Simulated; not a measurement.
Basis-set extrapolation for C$_{4}$H$_{7}$Cl, SMILES `C=CC(C)Cl` (PBE0-D4/def2-TZVP geometry, frozen core). Multiplicity 1, RHF reference.

|  | def2-TZVPP | def2-QZVPP |
| --- | --- | --- |
| HF | -615.100121 | -615.120038 |
| MP2 correlation | -0.863077 | -0.925238 |
| CCSD(T) correlation | -0.955589 | not run |

Energies in hartree. Use E(X) = E(∞) + A·exp(−7.88·√X) for Hartree–Fock and E(X) = E(∞) + B·X^(−2.97) for correlation, with X = 3 and 4, and add CCSD(T) minus MP2 of the smaller set to the MP2 limit.

Question: What is the CCSD(T) energy at the basis-set limit?

Answer: HF limit: -615.120038 + (-0.019917) × 0.13774 = -615.12278. MP2 limit: -0.925238 + (-0.062161) × 0.74074 = -0.97128. Higher-order term: -0.955589 − (-0.863077) = -0.09251. Total: -616.18657 hartree, 343.6 kJ/mol below CCSD(T)/def2-TZVPP.

Wall times of runs on this molecule (12 atoms): PBE0-D4/def2-TZVPP single point, 3.2 s; CCSD(T)/def2-TZVPP single point, 3.1 min. They ran on 4 threads of Arm Neoverse V1. The hosts were shared, so the times are rough. The program was a development build.
